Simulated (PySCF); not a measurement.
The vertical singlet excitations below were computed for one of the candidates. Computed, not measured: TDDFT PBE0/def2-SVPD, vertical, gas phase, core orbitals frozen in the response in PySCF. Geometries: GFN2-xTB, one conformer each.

```tsv
state	λ (nm)	f
S1	271.4	0.027
S2	226.5	0.0047
S3	198.2	0.0000
S4	192.7	0.0013
S5	191.3	0.029
S6	175.0	0.0022
```

Triplets computed (Tamm–Dancoff): 3.45, 4.75 eV.

**Question.** Which structure fits? All have the formula C5H6.
A. `C=CC1=CC1`
B. `C=C1C=C1C`
C. `C#C/C=C/C`
D. `C=C=C=CC`
E. `CC=C1C=C1`

**Answer.** B. Its S1 lies at 4.57 eV; the nearest of the others has S1 at 4.23 eV. S1 is HOMO→LUMO (98%). Löwdin shares by element: HOMO carbon 88% or more; LUMO carbon 78% or more, hydrogen 8% or more. At the same level the other candidates give, for their lowest levels:
- `C#C/C=C/C`: 225 nm (f 0.000); 219 nm (f 0.363); 201 nm (f 0.000); 185 nm (f 0.002); 172 nm (f 0.007); T1 3.43 eV; HOMO -6.84, LUMO -0.68 eV
- `C=C=C=CC`: 293 nm (f 0.000); 233 nm (f 0.484); 218 nm (f 0.000); 191 nm (f 0.003); 176 nm (f 0.142); T1 2.70 eV; HOMO -6.72, LUMO -1.33 eV
- `CC=C1C=C1`: 305 nm (f 0.011); 219 nm (f 0.001); 205 nm (f 0.000); 203 nm (f 0.000); 199 nm (f 0.009); T1 3.05 eV; HOMO -5.76, LUMO -0.53 eV
- `C=CC1=CC1`: 243 nm (f 0.358); 221 nm (f 0.001); 191 nm (f 0.008); 186 nm (f 0.003); 180 nm (f 0.022); T1 2.83 eV; HOMO -6.60, LUMO -1.15 eV

Run times: 5 timed runs behind this (TDDFT PBE0/def2-SVPD; inputs of 11 atoms) took 7.1 to 21 s of wall time each (median 9.4 s), on one thread of various Arm Neoverse and Intel Xeon processors (where recorded). Some hosts were shared with other jobs, which can slow a run.
